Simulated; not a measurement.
**Abstraction of F: C2H3F3 + NO → C2H3F2 + NOF**

Gas-phase species: C2H3F3 (1,1,2-trifluoroethane) `FCC(F)F`, singlet; NO, doublet; C2H3F2 `[CH2]C(F)F`, doublet; NOF (nitrosyl fluoride) `O=NF`, singlet. A radical takes F: the energy is the difference in strength between the C–F bond broken and the N–F bond made.

Shapes, held fixed at every level: PBE0-D4/def2-TZVP. Flexible molecules stand in one conformer, not always the lowest. Programs: an electronic-structure code. The zero-point and thermal change to 298 K, harmonic and unscaled (PBE0-D4/def2-TZVP), is -12.3 kJ/mol.

Problem. Estimate ΔH(298 K) of this reaction.

Solution. The highest level, CCSD(T)/CBS estimate, gives ΔH(298 K) = +210.7 kJ/mol; the levels span +160.3 to +232.8. The column of differences is taken from that level and isn't an error. No measured value is set beside it here. Spin contamination: NO (⟨S²⟩ up to 0.78). Open shells run unrestricted. The CBS estimate extrapolates MP2 from def2-TZVPP and def2-QZVPP and adds CCSD(T) − MP2 in the triple-zeta set, cores frozen.

```
               level                   kind  ΔH(298 K) (kJ/mol)  less CCSD(T)/CBS estimate
        MP2/def2-SVP    perturbation theory              +228.4                      +17.7
   PBE-D4/def2-TZVPP                    GGA              +160.3                      -50.4
  PBE0-D4/def2-TZVPP          global hybrid              +197.6                      -13.1
   B2PLYP/def2-TZVPP          double hybrid              +202.8                       -7.9
    CCSD(T)/def2-SVP  coupled cluster or CI              +232.8                      +22.1
  CCSD(T)/def2-TZVPP  coupled cluster or CI              +213.7                       +3.0
CCSD(T)/CBS estimate  coupled cluster or CI              +210.7                        0.0
```

Time and hardware: 28 timed runs behind this (inputs of 2 to 8 atoms) took 0.4 to 71 s of wall time each (median 2.6 s), on 2 threads of AMD EPYC 7R13 (where recorded), plus one NVIDIA H100 GPU for 2 of the runs. For example: PBE-D4/def2-TZVPP single point (4 runs), 0.56 to 2 s each on 2 threads; PBE0-D4/def2-TZVP vibrational analysis (4 runs), 3.5 to 71 s each on 2 threads. Each time covers all that its run computed. Some hosts and some GPUs were shared, and the program was a development build.
